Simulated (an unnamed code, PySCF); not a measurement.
Dimer: CH4 (SMILES C) (first 5 atoms) with C2H6 (SMILES CC); geometry from B3LYP-D3(BJ)/def2-TZVP, rigid monomers moved along the line of their centres of mass till C1···H9 is 2.77 Å.
(charge 0, multiplicity 1):
```xyz
13

C     -0.028     0.023     0.129
H     -0.985    -0.496     0.093
H      0.267     0.311    -0.879
H     -0.119     0.912     0.751
H      0.727    -0.638     0.554
C     -0.400    -0.653     3.627
C      0.427     0.630     3.601
H      0.197    -1.502     3.964
H     -0.787    -0.894     2.635
H     -1.253    -0.561     4.302
H      0.813     0.874     4.593
H     -0.169     1.479     3.261
H      1.281     0.538     2.927
```

Monomers are frozen at their geometry in the pair; levels with a basis set take the counterpoise correction.

Correlated levels freeze the cores.

Codes used: unnamed code (Gaussian basis) for Hartree–Fock, density functionals and correlated methods; PySCF for the dispersion terms. Each number belongs to the level named beside it.

PBE/def2-TZVPPD gives 21.4 meV for the interaction energy.

Task: How do the other levels lie against it? Give each less PBE: PBE-D3(BJ)/def2-TZVPPD, r2SCAN/def2-TZVPPD, B3LYP/def2-TZVPPD, wB97M-V/def2-TZVPPD, MP2/aug-cc-pVDZ, CCSD(T)/aug-cc-pVDZ.

Result: PBE-D3(BJ)/def2-TZVPPD -50.1; r2SCAN/def2-TZVPPD -21.4; B3LYP/def2-TZVPPD 33.3; wB97M-V/def2-TZVPPD -42.0; MP2/aug-cc-pVDZ -30.8; CCSD(T)/aug-cc-pVDZ -32.0 meV. 1 of 6 lie above PBE; the widest gap is to PBE-D3(BJ)/def2-TZVPPD.

The unnamed code is an electronic-structure program.
